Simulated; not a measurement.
[Br···H···NH], triplet: reading a ladder of total energies

Geometry: a point of a hydrogen-transfer path between rigid fragments, not a stationary point.

```xyz
4

Br   -2.1953    0.2511    0.0000
H    -0.0513    0.2511    0.0000
N     0.9887    0.2511    0.0000
H     1.2578   -0.7532    0.0000
```

Basis cc-pVDZ. Only valence electrons are correlated (noble-gas cores and the filled d shells of p-block atoms frozen), which leaves 14 electrons in 36 orbitals. R marks a restricted (for open shells ROHF) determinant, U an unrestricted one. No spin–orbit coupling is included, and no scalar relativity.

Full CI isn't at hand for all of this; UCCSDT(Q) serves as the reference, and is uncertain by about the last step of the cluster series.

Runs differ by some tens of microhartree through their thresholds and, for an open shell, their frozen cores, so steps under 0.03 kcal/mol mean nothing.

```
    level  total energy (hartree)
      UHF            -2627.923834
     UMP2            -2628.165334
    UCCSD            -2628.199011
 UCCSD(T)            -2628.203238
   UCCSDT            -2628.203849
UCCSDT(Q)            -2628.204257
```

Problem. What is the correlation energy at UCCSDT(Q), and what share of it do UMP2 and UCCSDT recover?

Solution. E(corr) = -2628.204257 − (-2627.923834) = -0.280423 hartree = -7.631 eV. UMP2: -0.241500 / -0.280423 = 86.12 %. UCCSDT: -0.280015 / -0.280423 = 99.85 %.

Problem. By how many kcal/mol does UCCSD(T) miss UCCSDT(Q) (1 hartree = 627.509 kcal/mol), and which steps make up the rest?

Solution. -2628.203238 − (-2628.204257) = 0.001019 hartree = 0.64 kcal/mol. Steps: UCCSDT − UCCSD(T) = -0.38, UCCSDT(Q) − UCCSDT = -0.26 kcal/mol. That is within 1 kcal/mol of the reference in this basis, which itself misses far more of the correlation at the basis-set limit.

Timing: 21 timed runs behind this (inputs of 4 atoms) needed 2.4 to 79 s of wall time each (median 12 s), on one thread of Arm Neoverse V1. Among them: CCSD(T)/cc-pVDZ (2 runs), 23 to 25 s each; CCSDT(Q)/cc-pVDZ (2 runs), 73 to 79 s each. Launch command: `dft run in.yaml --threads 1 --pin off --events-out ev --progress --plain --max-ram 2393MiB`. This isn't a like-for-like benchmark. The hosts were shared with other jobs. The program was a development build.
